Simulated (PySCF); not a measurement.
# C5H10 (3-methyl-1-butene) at 6 levels

Aim: a comparison of 6 runs (B3LYP/def2-SVP, BHLYP/def2-SVP, M06-2X/def2-SVP, PBE0/def2-SVP, SVWN5/def2-SVP, SCS-MP2/def2-SVP) of C5H10 (3-methyl-1-butene). 

Program for the calculation: PySCF 2.14.0.

1 further run of the same task is left out (set aside as unsound or not needed).

## (1) Starting point

The species is C5H10 (15 atoms), meant as a singlet with charge 0. As SMILES, `C=CC(C)C`. The C3–C4 distance was set to 2.750 Å, away from the relaxed value. At this shape a bond of the SMILES string is far longer than usual.

Bond lengths: C1–C2 1.326 Å, C2–C3 1.499 Å, C3–C5 1.518 Å, C1–H6 1.084 Å, C1–H7 1.084 Å, C2–H8 1.089 Å, C3–H9 1.100 Å, C4–H10 1.093 Å, C4–H11 1.093 Å, C4–H12 1.094 Å, C5–H13 1.092 Å, C5–H14 1.094 Å, C5–H15 1.092 Å. Some angles: C1–C2–C3 127.0°, C2–C3–C5 113.9°, C1–C2–H8 118.4°, C3–C2–H8 114.6°, C2–C1–H6 121.1°, C2–C1–H7 122.2°, C2–C3–H9 106.5°, C5–C3–H9 108.0°, C3–C5–H13 111.7°, C3–C5–H14 111.0°.

## (2) The energy at B3LYP/def2-SVP (run 1)

The input, job.py:

```python
from pyscf import gto, dft

mol = gto.M(
    atom='''
C       -1.824843       1.697759       1.664190
C       -0.724643       0.958559       1.635590
C        0.397557       1.050559       0.646490
C        0.789600      -1.393500      -0.552500
C        0.217157       2.145859      -0.389310
H       -2.583543       1.541959       2.422190
H       -2.013043       2.482959       0.940390
H       -0.601143       0.183759       2.391390
H        1.305957       1.275459       1.224290
H        0.944200      -2.181400       0.188800
H        1.663700      -1.370700      -1.208000
H       -0.080500      -1.667700      -1.155400
H        0.106157       3.127659       0.076290
H       -0.668443       1.961459      -1.004310
H        1.081257       2.185959      -1.056210
''',
    verbose=4,
    max_memory=1860,
    basis='def2-svp',
)

mf = dft.RKS(mol, xc='b3lyp')
mf.grids.level = 5
mf.conv_tol = 1e-10
mf.kernel()
if not mf.converged:
    mf = mf.newton().run(mf.mo_coeff, mf.mo_occ)

energy = mf.e_tot
print(f'total energy: {energy:.8f} hartree')
```

Launch:

```console
$ OMP_NUM_THREADS=1 python job.py
```

Log:

```text
PySCF version 2.14.0

[... 87 lines left out ...]
converged SCF energy = -196.250406818375
total energy: -196.25040682 hartree
```

Run time: 42 s. Hardware: 1 thread of Intel Xeon at 2.70GHz, shared host; peak memory 0.67 GiB.

## (3) The energy at BHLYP/def2-SVP (run 2)

The input, run.py:

```python
from pyscf import gto, dft

mol = gto.Mole()
mol.atom = [
    ('C', (-1.824843, 1.697759, 1.664190)),
    ('C', (-0.724643, 0.958559, 1.635590)),
    ('C', (0.397557, 1.050559, 0.646490)),
    ('C', (0.789600, -1.393500, -0.552500)),
    ('C', (0.217157, 2.145859, -0.389310)),
    ('H', (-2.583543, 1.541959, 2.422190)),
    ('H', (-2.013043, 2.482959, 0.940390)),
    ('H', (-0.601143, 0.183759, 2.391390)),
    ('H', (1.305957, 1.275459, 1.224290)),
    ('H', (0.944200, -2.181400, 0.188800)),
    ('H', (1.663700, -1.370700, -1.208000)),
    ('H', (-0.080500, -1.667700, -1.155400)),
    ('H', (0.106157, 3.127659, 0.076290)),
    ('H', (-0.668443, 1.961459, -1.004310)),
    ('H', (1.081257, 2.185959, -1.056210)),
]
mol.basis = 'def2-svp'
mol.verbose = 3
mol.spin = 0
mol.max_memory = 1860
mol.build()

ks = dft.RKS(mol)
ks.xc = 'bhandhlyp'
ks.grids.level = 5
ks.conv_tol = 1e-10
ks.kernel()
if not ks.converged:
    ks = ks.newton().run(ks.mo_coeff, ks.mo_occ)

etot = ks.e_tot
print('E = %.10f Eh' % etot)
```

Launch:

```console
$ OMP_NUM_THREADS=1 python run.py
```

Log:

```text
converged SCF energy = -196.09488718995
E = -196.0948871899 Eh
```

It took 40 s on 1 thread of Intel Xeon at 2.70GHz, shared host; peak memory 0.68 GiB.

Run 3 isn't shown in full; the table further down has it.

## (4) The energy at PBE0/def2-SVP (run 4)

The input, calc.py:

```python
from pyscf import gto, dft

system = gto.M(
    atom='''
C   -1.824843   1.697759   1.664190
C   -0.724643   0.958559   1.635590
C    0.397557   1.050559   0.646490
C    0.789600  -1.393500  -0.552500
C    0.217157   2.145859  -0.389310
H   -2.583543   1.541959   2.422190
H   -2.013043   2.482959   0.940390
H   -0.601143   0.183759   2.391390
H    1.305957   1.275459   1.224290
H    0.944200  -2.181400   0.188800
H    1.663700  -1.370700  -1.208000
H   -0.080500  -1.667700  -1.155400
H    0.106157   3.127659   0.076290
H   -0.668443   1.961459  -1.004310
H    1.081257   2.185959  -1.056210
''',
    verbose=4,
    basis='def2-svp',
    max_memory=1860,
)

mf = dft.RKS(system)
mf.xc = 'pbe0'
mf.conv_tol = 1e-10
mf.grids.level = 5
mf.kernel()
if not mf.converged:
    mf = mf.newton().run(mf.mo_coeff, mf.mo_occ)

etot = mf.e_tot
print('Final energy', etot)
```

Launch:

```console
$ OMP_NUM_THREADS=1 python calc.py
```

Log:

```text
PySCF version 2.14.0

[... 84 lines left out ...]
converged SCF energy = -195.989533764546
Final energy -195.98953376454563
```

Run time: 38 s. Hardware: 1 thread of Intel Xeon at 2.70GHz, shared host; peak memory 0.68 GiB.

Run 5 isn't shown in full; the table further down has it.

## (5) A single-point energy at SCS-MP2/def2-SVP (run 6)

The input, input.py:

```python
from pyscf import gto, scf, mp

mol = gto.M(
    atom='''
C       -1.824843       1.697759       1.664190
C       -0.724643       0.958559       1.635590
C        0.397557       1.050559       0.646490
C        0.789600      -1.393500      -0.552500
C        0.217157       2.145859      -0.389310
H       -2.583543       1.541959       2.422190
H       -2.013043       2.482959       0.940390
H       -0.601143       0.183759       2.391390
H        1.305957       1.275459       1.224290
H        0.944200      -2.181400       0.188800
H        1.663700      -1.370700      -1.208000
H       -0.080500      -1.667700      -1.155400
H        0.106157       3.127659       0.076290
H       -0.668443       1.961459      -1.004310
H        1.081257       2.185959      -1.056210
''',
    max_memory=1860,
    verbose=3,
    basis='def2-svp',
)

mf = scf.RHF(mol)
mf.conv_tol = 1e-10
mf.kernel()
if not mf.converged:
    mf = mf.newton().run(mf.mo_coeff, mf.mo_occ)

pt = mp.MP2(mf, frozen=5).run()
e_tot = mf.e_tot + 1.2 * pt.e_corr_os + pt.e_corr_ss / 3
print('E = %.10f Eh' % e_tot)
```

Launch:

```console
$ OMP_NUM_THREADS=1 python input.py
```

Log:

```text
converged SCF energy = -194.827009558535
E(RMP2) = -195.552704921046  E_corr = -0.725695362510865
E(SCS-RMP2) = -195.559467446286  E_corr = -0.732457887751055
E = -195.5594674463 Eh
```

Wall time 6.3 s (1 thread of Intel Xeon at 2.70GHz, shared host); peak memory 0.41 GiB.

## (6) All runs side by side

```
run             level  integration grid  frozen core orbitals  energy (Eh)  dipole moment (D) of the reference  HOMO energy (eV)  LUMO energy (eV)  wall time
  1    B3LYP/def2-SVP                 5                     –  -196.250407                                0.53             -5.95             -2.44       42 s
  2    BHLYP/def2-SVP                 5                     –  -196.094887                                0.51             -6.82             -1.27       40 s
  3   M06-2X/def2-SVP                 5                     –  -196.114962                                0.45             -7.02             -1.47       79 s
  4     PBE0/def2-SVP                 5                     –  -195.989534                                0.50             -6.15             -2.27       38 s
  5    SVWN5/def2-SVP                 5                     –  -194.363718                                0.50             -5.43             -3.20       27 s
  6  SCS-MP2/def2-SVP                 –                     5  -195.559467                                0.58             -7.77              1.34      6.3 s
```

## (7) Results

| quantity | value |
| --- | --- |
| run 6: total energy | -195.55947 Eh |
| run 6: dipole moment (Hartree–Fock density) | 0.58 D |
| run 6: HOMO energy (Hartree–Fock orbitals) | -7.77 eV |
| run 6: LUMO energy (Hartree–Fock orbitals) | 1.34 eV |
| run 6: HOMO–LUMO gap (Hartree–Fock orbitals) | 9.11 eV |
| run 6: correlation energy (5 core orbitals frozen) | -732.5 mEh |

**Reading.** Over runs 1, 2, 3, 4, 5 the dipole moment (its size) runs from 0.45 D (M06-2X/def2-SVP) to 0.53 D (B3LYP/def2-SVP). Over runs 1, 2, 3, 4, 5 the HOMO–LUMO gap runs from 2.24 eV (SVWN5/def2-SVP) to 5.55 eV (BHLYP/def2-SVP). Totals of different functionals can't be ranked against each other. In runs 1, 2, 3, 4, 5, 6 a closed-shell determinant meets a far-stretched bond, which it describes badly. All runs together took 3.9 min, the longest 79 s.
